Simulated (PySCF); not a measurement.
Order these species by their calculated properties.

Species are written as SMILES; each is one conformer at its optimised geometry, gas phase, non-relativistic unless stated; the electronic structure was computed with PySCF and density fitting.

The conformers computed, where there is a choice (atom-mapped SMILES and torsion angles):
- `[OH:1][CH:2]1[CH2:3][CH2:4]1`: H–O1–C2–C3 -36°
- `[CH:1]#[C:2][P@:3](=[NH:4])([C:5]([CH3:6])=[O:7])[CH:8]1[CH2:9][CH2:10]1`: C2–P3–C5–C6 -161°, C2–P3–C8–C9 -156°
- `[CH3:1][Si:2]([CH3:3])([CH3:4])[c:5]1[o:6][cH:7][cH:8][p:9]1`: C1–Si2–C5–O6 13°
- `[CH2:1]=[CH:2][c:3]1[p:4][cH:5][o:6][c:7]1[N:8]([CH3:9])[CH3:10]`: C1–C2–C3–P4 -19°, O6–C7–N8–C9 124°
- `[CH3:1][C@@H:2]1[CH2:3][CH:4]=[C:5]([Cl:6])[C+:7]1[CH2:8][F:9]`: C5–C7–C8–F9 174°
- `[F:1][CH:2]([F:3])[C:4]([F:5])([F:6])[F:7]`: F1–C2–C4–F5 59°

The conformers of `CCOC(=O)CCOC` and `CC(C)C1OCOCO1` aren't listed.

Question: Rank by dipole moment, highest first (PBE0/pcSseg-1 at GFN2-xTB geometries).
A. `C[Si](c1pcco1)(C)C`
B. `C#C[P@](=N)(C(C)=O)C1CC1`
C. `C=CC1=C(N(C)C)OC=P1`
D. `C1COC1`
E. `OC1CC1`

Answer: C (2.85 D), B (2.45 D), D (2.05 D), E (1.53 D), A (1.13 D).

Q: By how much do the two ends of that ranking differ?

A: By 1.72 D, between `C=Cc1pcoc1N(C)C` and `C[Si](C)(C)c1occp1`.

Question: Rank by smallest rotational constant, highest first (GFN2-xTB).
A. `C1COC1`
B. `OC1CC1`
C. `[C+]1(CF)C(=CC[C@H]1C)Cl`
D. `C=CC1=C(N(C)C)OC=P1`
E. `FC(F)(F)C(F)F`

Answer: A (6.839 GHz), B (5.960 GHz), E (1.971 GHz), C (0.746 GHz), D (0.670 GHz).

Question: Rank by HOMO–LUMO gap, lowest first (PBE0/pcSseg-1 at GFN2-xTB geometries).
A. `C=Cc1pcoc1N(C)C`
B. `C1COC1`
C. `FC(F)C(F)(F)F`
D. `OC1CC1`
E. `C#C[P@](=N)(C(C)=O)C1CC1`
F. `c1([Si](C)(C)C)occp1`
G. `C[C@@H]1CC=C(Cl)[C+]1CF`

Answer: G (4.37 eV), A (4.90 eV), E (5.08 eV), F (5.74 eV), D (8.42 eV), B (8.55 eV), C (12.02 eV).

Question: Rank by HOMO energy, highest first (PBE0/pcSseg-1 at GFN2-xTB geometries).
A. `O=C(CCOC)OCC`
B. `C=CC1=C(N(C)C)OC=P1`
C. `C#C[P@](=N)(C(C)=O)C1CC1`
D. `C[C@@H]1CC=C(Cl)[C+]1CF`
E. `CC(C)C1OCOCO1`

Answer: B (-5.72 eV), C (-6.49 eV), A (-7.50 eV), E (-8.00 eV), D (-12.96 eV).

Time and hardware: 9 timed runs behind this (PBE0/pcSseg-1 NMR shielding; inputs of 8 to 21 atoms) took 4.3 s to 2.2 min of wall time each (median 52 s), on one thread of Intel Xeon at 2.7 GHz (where recorded). Some hosts were shared, so the times are rough.
